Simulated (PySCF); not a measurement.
Complexes of formic acid

Gas-phase complexes of formic acid, each in one structure from a short search with a few starts, optimised by PBE0-D3(BJ)/def2-SVPD or PBE0-D3(BJ)/def2-TZVPD; other ways of binding may lie lower. Energies in kcal/mol, wB97M-D3(BJ)/def2-TZVPD, counterpoise-corrected (PySCF): interaction is complex less parts frozen as they stand in it, binding adds what it costs to deform them. Contacts are written partner···formic acid; electrostatic, Pauli and orbital are terms of the uncorrected same energy, whose rest is dispersion or correlation.

1 other partner is left out, for which the search missed the form known or expected to bind best.

Frequency runs check only 1 of the 7 structures; these show no clear imaginary mode. 2 further partners within 0.25 kcal/mol of a listed one are not ranked.

Task: Order these partners of formic acid by binding energy, strongest first: hydrogen sulfide, ammonia, hydrogen cyanide, dinitrogen, ethylene, formaldehyde, bromide.

Result: bromide (-17.1), ammonia (-11.4), formaldehyde (-9.4), hydrogen cyanide (-5.6), hydrogen sulfide (-5.3), ethylene (-4.3), dinitrogen (-1.8).
```csv
partner,contact,distance (Å),binding,interaction,electrostatic,Pauli,orbital
bromide,Br···H,2.08,-17.1,-20.6,-25.1,22.4,-17.1
ammonia,N···H,1.69,-11.4,-12.9,-25.8,28.9,-14.7
formaldehyde,O···H,1.72,-9.4,-10.2,-17.9,18.9,-9.7
hydrogen cyanide,N···H,1.85,-5.6,-5.9,-10.5,11.6,-6.0
hydrogen sulfide,S···H,2.36,-5.3,-5.6,-10.7,12.1,-5.7
ethylene,C···H,2.28,-4.3,-4.6,-6.6,7.3,-3.8
dinitrogen,N···H,2.20,-1.8,-1.8,-2.7,3.1,-1.5
```

Run times: 10 timed runs behind this (inputs of 6 to 11 atoms) took 27 s to 4.8 min of wall time each (median 35 s), on one thread of various Arm Neoverse and Intel Xeon processors. The hosts were shared with other jobs.
